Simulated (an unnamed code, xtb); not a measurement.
One start relaxed at several levels (xtb for GFN2-xTB, else the unnamed code in def2-TZVP; the unnamed code runs restricted): SiCl4 (intended: SMILES Cl[Si](Cl)(Cl)Cl), every atom displaced at random, sigma 0.30 A.

```xyz
5

Cl     0.8225    -1.7648    -0.0667
Si     0.2450     0.2032     0.2320
Cl    -1.9376    -0.2114     1.1627
Cl     1.1770     1.2425     1.0024
Cl    -0.3071     0.5305    -2.3305
```
Charge 0, spin multiplicity 1.

Bonds are judged by distance (1.2 times the sum of covalent radii, 1.32 for bridging hydrogen, 1.5 where pieces are held stiffly; atoms across a flat four-ring of two O, N, S or halogen bridges, and doubly bridged s-block atoms, are not joined).

```
level         first stationary point  lowering from it (kcal/mol)  final structure  point group  Cl–Si bonds (Å)  lowest mode (cm⁻¹)  rough cost (core-s, shared machine)
------------  ----------------------  ---------------------------  ---------------  -----------  ---------------  ------------------  -----------------------------------
GFN2-xTB                     minimum                          0.0       same bonds           Td            2.014                 111                                    -
PBE                          minimum                          0.0       same bonds           Td            2.040                 138                                  100
B3LYP (VWN5)                 minimum                          0.0       same bonds           Td            2.036                 143                                  300
```
